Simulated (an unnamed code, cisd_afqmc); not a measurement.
System: O₃, charge 0, singlet. O3 (ozone, SMILES O=[O+][O-]).
B3LYP-D3(BJ)/def2-TZVP minimum from the unnamed code:
```
O
O 1 1.2535
O 1 1.2535 2 118.30
```

Atomisation energy term by term, kcal/mol (programs: unnamed code, cisd_afqmc). Radicals and triplets start from unrestricted determinants; spin-orbit coupling is neglected. Correlated methods leave the cores frozen. No relativity. AFQMC/CISD: phaseless, guided by CISD from CCSD amplitudes; bars are statistical, one sigma. Outlying blocks are dropped, and bars are widened where a walk drifts. Over all cases where full CI ran beside it in this data, AFQMC minus full CI had a median of +0.1 mEh and passed +0.4 mEh in a tenth of the cases. CBS(X,Y): correlation extrapolated as X^-3, Hartree-Fock from the larger set (Q,5: extrapolated as (X+1)exp(-9√X)). A bracket is a step between two methods taken in the basis named. The T1 diagnostic of O3 (O=[O+][O-], singlet) reaches 0.026 in the sets run. The restricted determinant of O3 (O=[O+][O-], singlet) is unstable towards broken spin symmetry in at least one set run.

| term | basis | kcal/mol |
|---|---|---|
| Hartree-Fock | CBS(cc-pVQZ,cc-pV5Z) | -54.24 |
| CCSD correlation | CBS(cc-pVQZ,cc-pV5Z) | 173.52 |
| (T) | CBS(cc-pVQZ,cc-pV5Z) | 24.83 |
| CCSDT(Q) - CCSD(T) | cc-pVTZ | 3.09 |
| CCSDTQ - CCSDT(Q) | cc-pVDZ | -0.83 |
| minus zero-point energy | B3LYP-D3(BJ)/def2-TZVP, harmonic | -4.59 |
| sum: D0 |  | 141.8 |

The step beyond CCSD(T) by other levels: CCSDTQ in cc-pVDZ 2.87; AFQMC/CISD in cc-pVDZ 0.61 ± 0.34; CCSDT(Q) in cc-pVDZ 3.70 kcal/mol.
